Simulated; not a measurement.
The first iterations of a band of CH$_{6}$Si (8 atoms, charge 0, multiplicity 1).

All numbers below come from an electronic-structure code, RKS PBE0-D4/def2-SVP.

```json
{"movable images": "7", "climbing image": "yes", "spring": "5.0 eV/Å²", "optimiser": "quadratic models (default)", "start path": "through a guess of the saddle point", "force threshold": "0.05 eV/Å", "iteration limit": "60", "end points": "relaxed"}
```

Image 0:

```xyz
8
Properties=species:S:1:pos:R:3
Si 0.381 0.011 0.051
C 0.871 -0.012 1.865
H -0.014 -0.125 2.509
H 1.555 -0.849 2.074
H 1.380 0.923 2.144
H 1.587 0.163 -0.821
H -0.547 1.150 -0.232
H -0.311 -1.260 -0.327
```

Image 8:

```xyz
8
Properties=species:S:1:pos:R:3
Si 0.156 0.010 -0.870
C 1.210 0.016 1.740
H 0.145 -0.178 1.906
H 1.812 -0.800 2.159
H 1.493 0.984 2.172
H 1.486 0.061 0.652
H -0.749 1.058 -0.216
H -0.651 -1.152 -0.281
```

| iteration | highest image above the first end (eV) | largest band force component (eV/Å) |
| --- | --- | --- |
| 1 | 4.451 | 4.304 |
| 2 | 3.266 | 2.657 |

Does the band converge within its limit, and where does its top end?

The run converged. It ended after 6 iterations with the highest image 3.070 eV above the first end. Neighbouring images differ by up to 1.3 eV, so the band resolves the path poorly. A vibrational analysis at the climbing image gives one clearly imaginary mode, 1228i cm⁻¹: a first-order saddle point. The orbitals stay closed-shell, which can raise the energy where a bond breaks towards radicals; this wasn't checked here.

Run time: 69 s on 1 thread of Arm Neoverse V1 (shared host), peak memory 0.11 GiB.
